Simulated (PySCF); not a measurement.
## Assigning NMR signals

Bonds (- single, = double, # triple, : aromatic): C1=C2 1.309 Å, C2=C3 1.314 Å, C3-C4 1.505 Å, C3-C5 1.504 Å. C1 carries H6, H7; C4 carries H8, H9, H10; C5 carries H11, H12, H13.

- geometry: PBE0-D3(BJ)/def2-SVP
- couplings computed with B3LYP/pcJ-1 (without the spin–dipole term)
- shielding tensors at CAM-B3LYP/pcSseg-2 (GIAO)
- run in PySCF 2.14
- relativity neglected, single conformer, one averaged value for each set of equivalent atoms, isolated molecule

Referencing at the same level of theory: TMS for ¹³C (182.55 ppm) and ¹H (31.34 ppm).

(1) Assign these signals to the numbered atoms. ¹³C{¹H} NMR (computed): δ 230.5, 106.0, 77.9, 22.3.

(2) Assign these signals to the numbered atoms. ¹H NMR (400 MHz, computed): δ 4.70 (sept, J = 4.1 Hz, 2H), 1.73 (t, J = 4.1 Hz, 6H).

Results:

(1) 
230.5 → C2, central carbon of an allene: the central sp carbon of an allene is among the most deshielded carbons of hydrocarbons
106.0 → C3, terminal carbon of a cumulated C=C=C unit
77.9 → C1, terminal carbon of a cumulated C=C=C unit
22.3 → C4/C5, allylic methyl carbon: aliphatic region, no heteroatom directly attached

(2) 
```tsv
δ (ppm)	atoms	environment	reason
4.70	H6/H7	hydrogen on a terminal carbon of a cumulated C=C=C unit	a vinylic proton, deshielded by the sp2 carbon and the C=C anisotropy
1.73	H8/H9/H10/H11/H12/H13	hydrogen on an allylic methyl carbon	allylic position
```

Multiplet labels drop couplings under 1 Hz and merge nearly equal ones. Shifts are as computed, not scaled to solution data. Of 1211 compounds with measured shifts, 218 miss one by over three times the rms of a fit or turn the order of signals round; such compounds aren't used in these exercises.

Wall times with 13 atoms in the input: B3LYP/pcJ-1 indirect spin-spin coupling, 36 s; CAM-B3LYP/pcSseg-2 NMR shielding, 54 s. They ran on one thread (processor not recorded). Each time covers all that its run computed.
